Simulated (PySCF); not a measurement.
**triplet AlH5S: levels of theory compared**

We compute a comparison of 6 runs (U-r2SCAN/STO-6G, U-wB97X-V/STO-6G, UB2PLYP/STO-6G, UPBE0/STO-6G, UMP2/STO-6G, UCISD/STO-6G) of triplet AlH5S. 

The calculation is run with PySCF 2.14.0.

4 further runs of the same task are left out: 4 set aside as unsound or not needed.

## Step 1: The structure to begin with

AlH5S has 7 atoms, charge 0, and is taken as a triplet. SMILES of the parent species: `[H][Al]([H])([H])<-[SH2]`. Geometry: a GFN2-xTB relaxation, a rough one for these elements and not checked as a minimum. That shape belongs to the parent species and isn't relaxed for this state.

Bond lengths: Al1–S2 2.471 Å, S2–H3 1.332 Å, S2–H4 1.332 Å, Al1–H5 1.563 Å, Al1–H6 1.577 Å, Al1–H7 1.563 Å. Angles: Al1–S2–H3 90.6°, Al1–S2–H4 90.1°, S2–Al1–H5 96.0°, S2–Al1–H6 92.1°, S2–Al1–H7 95.6°, H3–S2–H4 92.6°, H5–Al1–H6 118.7°, H5–Al1–H7 120.8°, H6–Al1–H7 118.6°.

## Step 2: The energy at U-r2SCAN/STO-6G (run 1)

File run.py:

```python
from pyscf import gto, dft

molecule = gto.M(
    atom='''
Al     0.245286    -0.419463    -1.911628
S      0.286917    -0.476098     2.756940
H      0.968674     1.946664     2.806772
H     -2.164643     0.093182     2.789992
H      3.178803    -0.353738    -2.246204
H     -1.258822     2.152889    -1.977145
H     -1.256214    -2.943437    -2.218709
''',
    charge=0,
    verbose=3,
    unit='bohr',
    max_memory=1860,
    spin=2,
    basis='sto-6g',
)

mf = dft.UKS(molecule, xc='r2scan')
mf.conv_tol = 1e-10
mf.grids.level = 5
mf.kernel()
if not mf.converged:
    mf = mf.newton().run(mf.mo_coeff, mf.mo_occ)

etot = mf.e_tot
print(f'total energy: {etot:.8f} hartree')
```

Run with:

```
$ OMP_NUM_THREADS=1 python run.py
```

Log:

```text
WARN: HOMO 0.101253606517579 >= LUMO -0.303118212900194

WARN: HOMO 0.145287362110997 >= LUMO -0.169269665974134

WARN: HOMO 0.171562634551692 >= LUMO -0.113987850136476

WARN: HOMO 0.17290197514556 >= LUMO -0.145407666012721

WARN: HOMO 0.18346876412246 >= LUMO -0.144121031940486

WARN: HOMO 0.181239866001799 >= LUMO -0.144949183796677

WARN: HOMO 0.173241621237538 >= LUMO -0.146670312688335

WARN: HOMO 0.160942996730217 >= LUMO -0.153546632445997

WARN: HOMO 0.159195848534823 >= LUMO -0.154710527599651

WARN: HOMO 0.158205120457446 >= LUMO -0.155492057527313

WARN: HOMO 0.158319793891593 >= LUMO -0.155533511309714

WARN: HOMO 0.158344236868084 >= LUMO -0.155517972105638

WARN: HOMO 0.158347010474929 >= LUMO -0.155513283976435

WARN: HOMO 0.158351084962605 >= LUMO -0.155513768432223

WARN: HOMO 0.158352337993024 >= LUMO -0.155513866984682

WARN: HOMO 0.158353294820139 >= LUMO -0.155513704638772

converged SCF energy = -640.885494314518  <S^2> = 2.0051977  2S+1 = 3.0034631
total energy: -640.88549431 hartree
```

It took 8.4 s on 1 thread of AMD EPYC 9R45 (Zen 5), shared host; peak memory 0.25 GiB.

## Step 3: A single-point energy at U-wB97X-V/STO-6G (run 2)

File mol.xyz:

```xyz
7
AlH5S
Al     0.129800    -0.221970    -1.011590
S      0.151830    -0.251940     1.458910
H      0.512600     1.030130     1.485280
H     -1.145480     0.049310     1.476400
H      1.682150    -0.187190    -1.188640
H     -0.666140     1.139260    -1.046260
H     -0.664760    -1.557600    -1.174090
```

File calc.py:

```python
from pyscf import gto, dft

mol = gto.Mole()
mol.atom = 'mol.xyz'
mol.basis = 'sto-6g'
mol.spin = 2
mol.verbose = 3
mol.max_memory = 1860
mol.build()

mf = dft.UKS(mol, xc='wb97x-v')
mf.nlcgrids.level = 1
mf.conv_tol = 1e-10
mf.grids.level = 5
mf.kernel()
if not mf.converged:
    mf = mf.newton().run(mf.mo_coeff, mf.mo_occ)

etot = mf.e_tot
print('Final energy', etot)
```

Run with:

```
$ OMP_NUM_THREADS=1 python calc.py
```

Log:

```text
WARN: HOMO 0.183510140765122 >= LUMO -0.3283974095281

WARN: HOMO 0.0559910399860292 >= LUMO -0.0620939289318491

WARN: HOMO 0.0382937949569557 >= LUMO -0.0566384593197625

WARN: HOMO 0.0341963422096279 >= LUMO -0.0481985971454756

WARN: HOMO 0.0305677993558935 >= LUMO -0.0485049256704887

WARN: HOMO 0.0285771757353568 >= LUMO -0.0478953845099208

WARN: HOMO 0.0286312596004401 >= LUMO -0.0485092036692131

WARN: HOMO 0.0284353556945274 >= LUMO -0.0484748357947994

WARN: HOMO 0.0286819174217239 >= LUMO -0.0484187263341977

WARN: HOMO 0.0286732608491076 >= LUMO -0.0484000787981871

WARN: HOMO 0.0286710006709612 >= LUMO -0.0484005814218701

WARN: HOMO 0.0286714689082411 >= LUMO -0.0484019574241474

WARN: HOMO 0.0286705866383431 >= LUMO -0.0484015052837132

WARN: HOMO 0.0286710591218782 >= LUMO -0.0484014882427484

converged SCF energy = -640.819724578075  <S^2> = 2.0059564  2S+1 = 3.0039683
Final energy -640.8197245780755
```

It took 36 s on 1 thread of AMD EPYC 9R45 (Zen 5), shared host; peak memory 0.24 GiB.

Runs 3 to 5 aren't shown in full; the table further down has their settings and results.

## Step 4: A single-point energy at UCISD/STO-6G (run 6)

File job.py:

```python
from pyscf import gto, ci

mol = gto.M(
    atom=[
    ('Al', (0.129800, -0.221970, -1.011590)),
    ('S', (0.151830, -0.251940, 1.458910)),
    ('H', (0.512600, 1.030130, 1.485280)),
    ('H', (-1.145480, 0.049310, 1.476400)),
    ('H', (1.682150, -0.187190, -1.188640)),
    ('H', (-0.666140, 1.139260, -1.046260)),
    ('H', (-0.664760, -1.557600, -1.174090)),
],
    spin=2,
    max_memory=1860,
    verbose=4,
    charge=0,
    basis='sto-6g',
)

mf = mol.UHF()
mf.conv_tol = 1e-10
mf.kernel()
if not mf.converged:
    mf = mf.newton().run(mf.mo_coeff, mf.mo_occ)

cisd = ci.CISD(mf, frozen=10)
cisd.kernel()
etot = cisd.e_tot
print('E = %.10f Eh' % etot)
```

Run with:

```
$ OMP_NUM_THREADS=1 python job.py
```

Log:

```text
PySCF version 2.14.0

[... 42 lines left out ...]
WARN: HOMO 0.267253698036935 >= LUMO -0.317122442301674
[... 5 lines left out ...]
WARN: HOMO 0.0418921167453048 >= LUMO 0.0208001086662699
[... 74 lines left out ...]
converged SCF energy = -639.68855001024  <S^2> = 2.0214358  2S+1 = 3.0142566
[... 1 line left out ...]
******** <class 'pyscf.ci.ucisd.UCISD'> ********
CISD nocc = (np.int64(8), np.int64(6)), nmo = (13, 13)
frozen orbitals 10
max_cycle = 50
direct = 0
conv_tol = 1e-09
max_cycle = 50
max_space = 12
lindep = 0
nroots = 1
Init t2, MP2 energy = -0.0563422254282933
UCISD converged
E(UCISD) = -639.7733939143201  E_corr = -0.08484390407992
E = -639.7733939143 Eh
```

It took 0.8 s on 1 thread of AMD EPYC 9R45 (Zen 5), shared host; peak memory 0.12 GiB.

## Step 5: The series

```csv
run,level,nlc grid,frozen core orbitals,energy (Eh),dipole moment (D) of the reference,⟨S²⟩,wall time
1,U-r2SCAN/STO-6G,–,–,-640.885494,1.17,2.005,8.4 s
2,U-wB97X-V/STO-6G,1,–,-640.819725,1.56,2.006,36 s
3,UB2PLYP/STO-6G,–,10,-640.589699,1.66,2.011,5.1 s
4,UPBE0/STO-6G,–,–,-640.660214,1.31,2.006,4.8 s
5,UMP2/STO-6G,–,10,-639.744892,1.94,2.021,0.7 s
6,UCISD/STO-6G,–,10,-639.773394,1.94,2.021,0.8 s
```

## Step 6: Results

| quantity | value |
| --- | --- |
| run 6: total energy | -639.77339 Eh |
| run 6: dipole moment (Hartree–Fock density) | 1.94 D |
| run 6: HOMO energy (Hartree–Fock orbitals) (highest over α and β) | -0.11 eV |
| run 6: LUMO energy (Hartree–Fock orbitals) (lowest over α and β) | 1.55 eV |
| run 6: correlation energy (10 core orbitals frozen) | -84.8 mEh |
| run 6: ⟨S²⟩ of the reference determinant | 2.021 |

Over runs 1, 2, 3, 4 the dipole moment (its size) runs from 1.17 D (U-r2SCAN/STO-6G) to 1.66 D (UB2PLYP/STO-6G). A double hybrid's value is that of its SCF part. Totals of different functionals can't be ranked against each other. In runs 1, 2, 3, 4, 5, 6 the basis is minimal, so the values are rough. All runs together took 56 s, the longest 36 s.
